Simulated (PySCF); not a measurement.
Match each property card to its molecule.

Structures:
1. `COP(=O)(OC)OC` (trimethyl phosphate)
2. `CN1CC1(C)C` (1,2,2-trimethylaziridine)
3. `F[SiH]` (HSiF) [singlet]
4. `[O]=[Mo-](=[O])(=[O])[Cl]` ([MoO3Cl]-)
5. `C[CH2][Ga]([CH2]C)[CH2]C` (triethylgallium)

Card P (geometry PBE0-D3(BJ)/def2-SVP):
* Rotational constants A, B, C: 4.026, 1.988, 1.988 GHz
* Static isotropic polarisability (PBE0/def2-SVPD): 67.9 au
* Point group: C3v
* Lowest singlet excitation (TDDFT PBE0/def2-SVPD): 4.85 eV (256 nm, f = 0.001 summed over 2 states within 0.01 eV)
* Lowest triplet excitation (Tamm–Dancoff) (TDA PBE0/def2-SVPD): 4.52 eV
* HOMO energy (PBE0/def2-SVPD): -3.83 eV

Card Q (geometry PBE0-D3(BJ)/def2-SVP):
* Rotational constants A, B, C: 5.080, 3.063, 2.621 GHz
* Static isotropic polarisability (CAM-B3LYP/def2-SVPD): 68.5 au
* Point group: C1
* Dipole moment (CAM-B3LYP/def2-SVPD): 1.27 D
* Strongest line among the 6 lowest singlet transitions (TDDFT CAM-B3LYP/def2-SVPD): S4 at 7.45 eV (166 nm, f = 0.054)

Card R (geometry PBE0-D3(BJ)/def2-SVP):
- Rotational constants A, B, C: 1.941, 1.381, 0.882 GHz
- Static isotropic polarisability (wB97X-D/def2-SVPD): 102.0 au
- Lowest triplet excitation (Tamm–Dancoff) (TDA wB97X-D/def2-SVPD): 4.70 eV
- Strongest line among the 10 lowest singlet transitions (TDDFT wB97X-D/def2-SVPD): S3 at 6.30 eV (197 nm, f = 0.057)
- Dipole moment (wB97X-D/def2-SVPD): 0.15 D

Card S (geometry PBE0-D3(BJ)/def2-SVP):
* Rotational constants A, B, C: 222.313, 16.277, 15.167 GHz
* Static isotropic polarisability (CAM-B3LYP/def2-SVPD): 31.2 au
* Lowest triplet excitation (Tamm–Dancoff) (TDA CAM-B3LYP/def2-SVPD): 1.61 eV
* HOMO energy (CAM-B3LYP/def2-SVPD): -8.37 eV
* Point group: Cs
* Dipole moment (CAM-B3LYP/def2-SVPD): 1.22 D

Card T (geometry PBE0-D3(BJ)/def2-SVP):
- Rotational constants A, B, C: 1.854, 1.822, 1.189 GHz
- Static isotropic polarisability (CAM-B3LYP/def2-SVPD): 73.2 au
- Dipole moment (CAM-B3LYP/def2-SVPD): 1.03 D
- Lowest triplet excitation (Tamm–Dancoff) (TDA CAM-B3LYP/def2-SVPD): 7.79 eV
- Vertical ionisation energy (ΔSCF CAM-B3LYP/def2-SVPD): 10.80 eV
- Strongest line among the 10 lowest singlet transitions (TDDFT CAM-B3LYP/def2-SVPD): S2 at 8.13 eV (152 nm, f = 0.043)
- 13C chemical shifts (computed TMS as zero) by class (GIAO KT3/pcSseg-1): 53.4 (3 C) ppm

Each SMILES stands for a single optimised conformer of the isolated species (atoms past krypton carry core potentials, spin–orbit coupling is left out); the electronic structure was computed with PySCF and density fitting. NMR classes are plain means over equivalent atoms (diastereotopic ones count apart unless rotation or inversion swaps them), as if these changed places fast.

Task: Which card belongs to which structure?

Result: P = 4, Q = 2, R = 5, S = 3, T = 1. What ties each card to its structure:
- 1 (card T), C3H9O4P, monoisotopic mass 140.0 u, 8 heavy atoms: 3 C in 1 class; a nearly oblate symmetric top with C = 1.189 GHz; polarisability 73.2 au for 74 electrons; dipole 1.03 D.
- 2 (card Q), C5H11N, monoisotopic mass 85.1 u, 6 heavy atoms: an asymmetric top with C = 2.621 GHz; polarisability 68.5 au for 48 electrons; dipole 1.27 D.
- 3 (card S), FHSi, monoisotopic mass 48.0 u, 2 heavy atoms: point group Cs; an asymmetric top with C = 15.167 GHz, the highest such constant on the cards; polarisability 31.2 au for 24 electrons; dipole 1.22 D.
- 4 (card P), [ClMoO3]-, monoisotopic mass 180.9 u, 5 heavy atoms: point group C3v; a HOMO at -3.83 eV for the only species of charge -1; a prolate symmetric top with C = 1.988 GHz; polarisability 67.9 au for 84 electrons.
- 5 (card R), C6H15Ga, monoisotopic mass 156.0 u, 7 heavy atoms: an asymmetric top with C = 0.882 GHz, the lowest such constant on the cards; polarisability 102.0 au for 82 electrons; dipole 0.15 D.

Wall times: TDDFT PBE0/def2-SVPD (5 atoms), 15 s; KT3/pcSseg-1 NMR shielding (17 atoms), 44 s; PBE0-D3(BJ)/def2-SVP geometry optimisation (5 runs, 3 to 22 atoms), 1.8 s to 4.4 min each; TDDFT CAM-B3LYP/def2-SVPD (3 runs, 3 to 17 atoms), 3.7 s to 6.2 min each; TDDFT wB97X-D/def2-SVPD (22 atoms), 4.9 min. They ran on one thread of Intel Xeon Platinum 8375C (where recorded). The times give a sense of scale, and aren't a controlled comparison. Some hosts were shared with other jobs, which can slow a run.
